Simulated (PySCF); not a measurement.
Gas-phase reaction: 2 CH3Cl + 2 CH ⇌ t-C2H2Cl2 + 2 CH3

Energies from PySCF, thermal terms from the rigid-rotor harmonic-oscillator model, ideal gas at 1 bar. † marks an energy on the PBE0/def2-TZVP geometry and frequencies. Open shells (unrestricted): CH (multiplicity 2, electronic degeneracy 4), CH3 (multiplicity 2); the rest are closed-shell singlets. Spin-orbit splitting is ignored; it lowers the true energy and changes the entropy of CH. B3LYP is the form with VWN-RPA correlation. The harmonic model lacks anharmonicity and excited electronic states, which grow with temperature; levels with a mode under 35 cm⁻¹ are left out. Warning, spin contamination: CH (B3LYP/def2-TZVP†, BLYP/def2-TZVP†, M06-2X/def2-TZVP†, PBE0/def2-QZVP†, PBE0/def2-SVP†, r2SCAN/def2-TZVP†, LDA/def2-TZVP†, ωB97M-V/def2-TZVP†, ωB97X-V/def2-TZVP†).

| level | ΔE electronic, kJ | ΔH°(298 K), kJ | ΔS°(298 K), J/K | ΔG°(1200 K), kJ |
|---|---|---|---|---|
| B3LYP/def2-TZVP† | -742 | -732 | -155 | -552 |
| BLYP/def2-TZVP† | -744 | -734 | -155 | -553 |
| M06-2X/def2-TZVP† | -748 | -738 | -155 | -558 |
| PBE0/def2-QZVP† | -781 | -770 | -155 | -590 |
| PBE0/def2-SVP† | -801 | -791 | -155 | -611 |
| r2SCAN/def2-TZVP† | -800 | -789 | -155 | -609 |
| LDA/def2-TZVP† | -896 | -886 | -155 | -706 |
| ωB97M-V/def2-TZVP† | -741 | -731 | -155 | -551 |
| ωB97X-V/def2-TZVP† | -735 | -725 | -155 | -545 |
ΔH° is lowest at LDA/def2-TZVP† and highest at ωB97X-V/def2-TZVP†. No reference value is set beside these.
